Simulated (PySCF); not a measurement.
**Splitting trees**

Molfile (atoms numbered from 1):
```
C2HF3
     RDKit          3D

  6  5  0  0  0  0  0  0  0  0999 V2000
    0.9911    1.4613    0.1465 F   0  0  0  0  0  0  0  0  0  0  0  0
    0.6715    0.1754    0.0669 C   0  0  0  0  0  0  0  0  0  0  0  0
   -0.5935   -0.2139   -0.0617 C   0  0  0  0  0  0  0  0  0  0  0  0
   -1.6220    0.5892   -0.1230 F   0  0  0  0  0  0  0  0  0  0  0  0
   -0.9423   -1.4743   -0.1414 F   0  0  0  0  0  0  0  0  0  0  0  0
    1.4951   -0.5376    0.1127 H   0  0  0  0  0  0  0  0  0  0  0  0
  1  2  1  0
  2  3  2  3
  3  4  1  0
  3  5  1  0
  2  6  1  0
M  END
```

Calculated, not measured (PySCF): GIAO PBE0/pcSseg-1 shieldings, geometry: PBE0-D3(BJ)/def2-SVP, J couplings at B3LYP/pcJ-1. No solvent, single conformer, relativity neglected.

Scale: CFCl3 for $^{19}$F; TMS for $^{1}$H (reference shieldings calculated alike).

Spectrometer: 400 MHz for $^{1}$H. First-order analysis; couplings under 1 Hz (under 4 Hz in carbon signals) are ignored, and nearly equal couplings are merged; the smaller ones broaden or split the lines further.

Problem. What pattern does F5 show ($^{19}$F)?

Solution. A doublet of doublets of doublets at δ -125.5: 152.7 Hz to F1 (1 × $^{19}$F, 3 bonds away), 11.8 Hz to F4 (1 × $^{19}$F, 2 bonds away), 5.8 Hz to H6 (1 × $^{1}$H, 3 bonds away). Lines in Hz from the centre (relative intensity): +85.2 (1), +79.3 (1), +73.3 (1), +67.5 (1), -67.5 (1), -73.3 (1), -79.3 (1), -85.2 (1). The outer lines are 170.3 Hz apart, the sum of the couplings kept, or 0.452 ppm at this field.

Problem. What pattern does F1 show ($^{19}$F)?

Solution. A doublet of doublets of doublets at δ -215.7: 152.7 Hz to F5 (1 × $^{19}$F, 3 bonds away), 76.4 Hz to H6 (1 × $^{1}$H, 2 bonds away), 69.7 Hz to F4 (1 × $^{19}$F, 3 bonds away). Lines in Hz from the centre (relative intensity): +149.4 (1), +79.7 (1), +73.0 (1), +3.3 (1), -3.3 (1), -73.0 (1), -79.7 (1), -149.4 (1). The outer lines are 298.8 Hz apart, the sum of the couplings kept, or 0.794 ppm at this field.

Problem. What pattern does H6 show ($^{1}$H)?

Solution. A doublet of doublets of doublets at δ 6.56: 76.4 Hz to F1 (1 × $^{19}$F, 2 bonds away), 11.1 Hz to F4 (1 × $^{19}$F, 3 bonds away), 5.8 Hz to F5 (1 × $^{19}$F, 3 bonds away). Lines in Hz from the centre (relative intensity): +46.6 (1), +40.9 (1), +35.5 (1), +29.8 (1), -29.8 (1), -35.5 (1), -40.9 (1), -46.6 (1). The outer lines are 93.3 Hz apart, the sum of the couplings kept, or 0.233 ppm at this field.

Problem. What pattern does F4 show ($^{19}$F)?

Solution. A doublet of doublets of doublets at δ -96.6: 69.7 Hz to F1 (1 × $^{19}$F, 3 bonds away), 11.8 Hz to F5 (1 × $^{19}$F, 2 bonds away), 11.1 Hz to H6 (1 × $^{1}$H, 3 bonds away). Lines in Hz from the centre (relative intensity): +46.3 (1), +35.2 (1), +34.5 (1), +23.4 (1), -23.4 (1), -34.5 (1), -35.2 (1), -46.3 (1). The outer lines are 92.6 Hz apart, the sum of the couplings kept, or 0.246 ppm at this field.

Wall-clock times with 6 atoms in the input: PBE0/pcSseg-1 NMR shielding, 6.8 s; B3LYP/pcJ-1 indirect spin-spin coupling, 17 s. They ran on one thread (processor not recorded). Each time covers all that its run computed.
